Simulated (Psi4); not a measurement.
# BLYP/cc-pVDZ run of Si2H5Cl (SMILES [SiH3][SiH2]Cl)

Aim: the energy change on altering one bond length of Si2H5Cl at BLYP/cc-pVDZ, from 2 runs. 

The results are computed with Psi4 1.11.

## Step 1: Starting point

The species is Si2H5Cl (8 atoms), meant as a singlet with charge 0. As SMILES, `[SiH3][SiH2]Cl`. Geometry: relaxed at PBE0-D4/def2-TZVP.

Bond lengths: Si1–Si2 2.338 Å, Si2–Cl3 2.065 Å, Si1–H4 1.488 Å, Si1–H5 1.486 Å, Si1–H6 1.486 Å, Si2–H7 1.485 Å, Si2–H8 1.485 Å. Some angles: Si1–Si2–Cl3 108.7°, Si1–Si2–H7 111.9°, Si1–Si2–H8 111.8°, Cl3–Si2–H7 107.7°, Cl3–Si2–H8 107.7°, Si2–Si1–H4 109.6°, Si2–Si1–H5 109.6°, Si2–Si1–H6 109.6°, H7–Si2–H8 108.8°, H4–Si1–H5 109.3°.

## Step 2: The energy at BLYP/cc-pVDZ

Input file clh5si2.py:

```python
import psi4

psi4.set_memory(2200000000)
psi4.set_num_threads(1)
psi4.core.set_output_file('run.log', False)

geom = psi4.geometry("""
0 1
Si    -0.706500     0.881800    -0.390300
Si     0.573400    -0.938800     0.325900
Cl     2.431600    -0.252900     0.908000
H     -2.053000     0.410100    -0.813000
H     -0.034300     1.540700    -1.540000
H     -0.854500     1.855700     0.722100
H     -0.041800    -1.622800     1.491400
H      0.777200    -1.930900    -0.759900
units angstrom
symmetry c1
""")

psi4.set_options({
    'basis': 'cc-pVDZ',
    'puream': True,
    'e_convergence': 1e-09,
    'd_convergence': 1e-08,
    'scf_type': 'pk',
    'dft_radial_points': 99,
    'dft_spherical_points': 590,
})

e_tot, wfn = psi4.energy('blyp', return_wfn=True)
psi4.oeprop(wfn, 'DIPOLE', 'MAYER_INDICES', 'LOWDIN_CHARGES')
print(f'total energy {e_tot:.8f} hartree = {e_tot * 27.211386:.5f} eV')
```

Run with:

```bash
$ python clh5si2.py
```

run.log:

```text
[...]
  Running in c1 symmetry.
[...]
  Nuclear repulsion =  191.508261788930213
[...]
  Multiplicity = 1
[...]
  Nalpha       = 25
  Nbeta        = 25
[...]
    Number of basis functions: 79
[...]
   @RKS iter   1: -1042.09319454194292   -2.10160e-01   4.19690e-03 ADIIS/DIIS
[...]
   @RKS iter  11: -1042.18766489394966    0.00000e+00   4.41743e-09 DIIS
[...]
    Orbital Energies [Eh]
    ---------------------
    Doubly Occupied:
       1A   -100.733340     2A    -65.528357     3A    -65.496479
       4A     -9.165742     5A     -6.995913     6A     -6.988668
       7A     -6.988636     8A     -5.095382     9A     -5.067393
      10A     -3.517098    11A     -3.512911    12A     -3.512893
      13A     -3.486283    14A     -3.486015    15A     -3.485908
      16A     -0.744801    17A     -0.513190    18A     -0.456776
      19A     -0.346438    20A     -0.339923    21A     -0.314734
      22A     -0.310093    23A     -0.303495    24A     -0.267396
      25A     -0.248250
[...]
  @RKS Final Energy: -1042.18766489394966
   => Energetics <=
    Nuclear Repulsion Energy =            191.5082617889302128
    One-Electron Energy =               -1822.3349421240022821
    Two-Electron Energy =                 660.5510261573926982
    DFT Exchange-Correlation Energy =     -71.9120107162703306
    Empirical Dispersion Energy =           0.0000000000000000
    VV10 Nonlocal Energy =                  0.0000000000000000
    Total Energy =                      -1042.1876648939496590
[...]
 Multipole Moments:
 ------------------------------------------------------------------------------------
     Multipole            Electronic (a.u.)      Nuclear  (a.u.)        Total (a.u.)
 ------------------------------------------------------------------------------------
 L = 1.  Multiply by 2.5417464519 to convert [e a0] to [Debye]
 Dipole X            :          6.9543647           -7.4416977           -0.4873330
 Dipole Y            :         -0.9540188            0.8721677           -0.0818511
 Dipole Z            :          2.6648282           -2.8305720           -0.1657438
 Magnitude           :                                                    0.5212140
[...]
```

On the terminal:

```text
total energy -1042.18766489 hartree = -28359.37083 eV
```

Run time: 20 s. Hardware: 1 thread of AMD EPYC 7R43 (Zen 3), shared host; peak memory 1.3 GiB.

## Step 3: The distorted shape: energy and gradient at BLYP/cc-pVDZ

Input file calc.py:

```python
import psi4

psi4.set_memory('2200 MB')
psi4.set_num_threads(1)
psi4.set_output_file('psi4.out', False)

geom = psi4.geometry("""
Si
Si 1 2.337877
Cl 2 2.064511 1 108.68745
H 1 1.488032 2 109.60638 3 -179.90149
H 1 1.485871 4 109.27714 2 120.06502
H 1 1.485873 5 109.49243 4 -119.66988
H 2 1.7076 3 107.73698 1 -121.39251
H 2 1.484843 7 108.84861 3 116.56043
symmetry c1
no_reorient
no_com
""")

psi4.set_options({
    'basis': 'cc-pVDZ',
    'puream': True,
    'e_convergence': 1e-09,
    'd_convergence': 1e-08,
    'scf_type': 'pk',
    'dft_radial_points': 99,
    'dft_spherical_points': 590,
})

energy_value, wavefunction = psi4.gradient('blyp', return_wfn=True)
psi4.oeprop(wavefunction, 'LOWDIN_CHARGES', 'WIBERG_LOWDIN_INDICES', 'MAYER_INDICES')
print('gradient / Eh bohr^-1')
print(energy_value.np.round(6))
print(f'energy = {wavefunction.energy():.10f} Eh')
```

Run with:

```bash
$ python calc.py
```

psi4.out, cut to the lines that bear on the results:

```text
[...]
  Running in c1 symmetry.
[...]
  Nuclear repulsion =  190.542405404928530
[...]
  Multiplicity = 1
[...]
  Nalpha       = 25
  Nbeta        = 25
[...]
    Number of basis functions: 79
[...]
   @RKS iter   1: -1042.08727323799235   -2.46899e-01   4.14272e-03 DIIS/ADIIS
[...]
   @RKS iter  11: -1042.17862458380318   -2.72848e-12   5.09377e-09 DIIS
[...]
  @RKS Final Energy: -1042.17862458380318
   => Energetics <=
    Nuclear Repulsion Energy =            190.5424054049285303
    One-Electron Energy =               -1820.2845975510433618
    Two-Electron Energy =                 659.4288909196525310
    DFT Exchange-Correlation Energy =     -71.8653233573408841
    Empirical Dispersion Energy =           0.0000000000000000
    VV10 Nonlocal Energy =                  0.0000000000000000
    Total Energy =                      -1042.1786245838031846
[...]
 Multipole Moments:
 ------------------------------------------------------------------------------------
     Multipole            Electronic (a.u.)      Nuclear  (a.u.)        Total (a.u.)
 ------------------------------------------------------------------------------------
 L = 1.  Multiply by 2.5417464519 to convert [e a0] to [Debye]
 Dipole X            :         -0.2583617            0.1608433           -0.0975184
 Dipole Y            :         -5.4108845            5.7958745            0.3849900
 Dipole Z            :          5.2279060           -5.5459348           -0.3180289
 Magnitude           :                                                    0.5087922
[...]
  -Total Gradient:
     Atom            X                  Y                   Z
    ------   -----------------  -----------------  -----------------
       1       -0.001259999385    -0.000970254510     0.000562168398
       2       -0.037806684858    -0.033137175454    -0.011882497174
       3       -0.000076469254     0.019968387486    -0.007549790330
       4        0.000074553123    -0.005870194790     0.002328976974
       5        0.005284187055     0.003003544248     0.002122769256
       6       -0.004933775976     0.002930356709     0.002283231544
       7        0.034166591877     0.017826008608     0.015559206571
       8        0.004553250203    -0.003754319905    -0.003426409765
[...]
```

On the terminal:

```text
gradient / Eh bohr^-1
[[-1.2600e-03 -9.7000e-04  5.6200e-04]
 [-3.7807e-02 -3.3137e-02 -1.1882e-02]
 [-7.6000e-05  1.9968e-02 -7.5500e-03]
 [ 7.5000e-05 -5.8700e-03  2.3290e-03]
 [ 5.2840e-03  3.0040e-03  2.1230e-03]
 [-4.9340e-03  2.9300e-03  2.2830e-03]
 [ 3.4167e-02  1.7826e-02  1.5559e-02]
 [ 4.5530e-03 -3.7540e-03 -3.4260e-03]]
energy = -1042.1786245838 Eh
```

Run time: 43 s. Hardware: 1 thread of AMD EPYC 7R43 (Zen 3), shared host; peak memory 1.3 GiB.

## Step 4: Results

At BLYP/cc-pVDZ:

| quantity | value |
| --- | --- |
| first shape: total energy | -1042.18766 Eh |
| first shape: dipole moment | 1.32 D |
| first shape: HOMO energy | -6.76 eV |
| first shape: LUMO energy | -0.96 eV |
| first shape: HOMO–LUMO gap | 5.80 eV |
| distorted shape: total energy | -1042.17862 Eh |
| distorted shape: dipole moment | 1.29 D |
| distorted shape: HOMO energy | -6.78 eV |
| distorted shape: LUMO energy | -0.98 eV |
| distorted shape: HOMO–LUMO gap | 5.79 eV |
| distorted shape: largest force on an atom | 2.656 eV/Å |
| energy change with the Si2–H7 bond stretched from 1.485 to 1.708 Å | 0.246 eV |

**Reading.** With the Si2–H7 bond stretched from 1.485 to 1.708 Å the energy rises by 0.25 eV (5.7 kcal/mol). The first shape isn't relaxed at this level, so the change isn't measured from a minimum.
